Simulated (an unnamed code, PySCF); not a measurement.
Species: C$_{2}$H$_{4}$O (charge 0, singlet). SMILES: C=CO
Geometry from a B3LYP-D3(BJ)/def2-TZVP (unnamed code) optimisation:
```xyz
7

C      1.2345     0.0529    -0.0417
C     -0.0022    -0.1932     0.3653
O     -1.0984     0.1664    -0.3665
H      1.4307     0.5539    -0.9799
H      2.0705    -0.2497     0.5700
H     -0.2083    -0.6955     1.3055
H     -1.8996    -0.0975     0.0946
```
Charge 0, spin multiplicity 1.


Quantity: enthalpy of formation at 298 K (from the atomisation energy, B3LYP-D3(BJ)/def2-TZVP harmonic zero-point and thermal terms from PySCF, and the atoms' enthalpies of formation in the G2/97 table; no spin-orbit terms, and no core term in the frozen-core levels), in kJ/mol. Valence correlation only, unless marked. UHF or UKS for open shells. Spin-orbit coupling is left out. Non-relativistic. The coupled-cluster limit lacks core correlation, which all-electron functionals hold. CBS marks a two-point X^-3 extrapolation of the correlation energy; Hartree-Fock from the larger set. [CCSD(T)-MP2]/basis is that difference in the basis named.

| level | program | enthalpy of formation at 298 K (kJ/mol) |
|---|---|---|
| BLYP/def2-TZVPD | unnamed code | -110.2 |
| revPBE/def2-TZVPD | unnamed code | -89.2 |

Problem. Estimate the value at RI-MP2/CBS(aug-cc-pVTZ,aug-cc-pVQZ)+[CCSD(T)-MP2]/aug-cc-pVTZ as computed with the unnamed code.

Solution. -117.8 kJ/mol
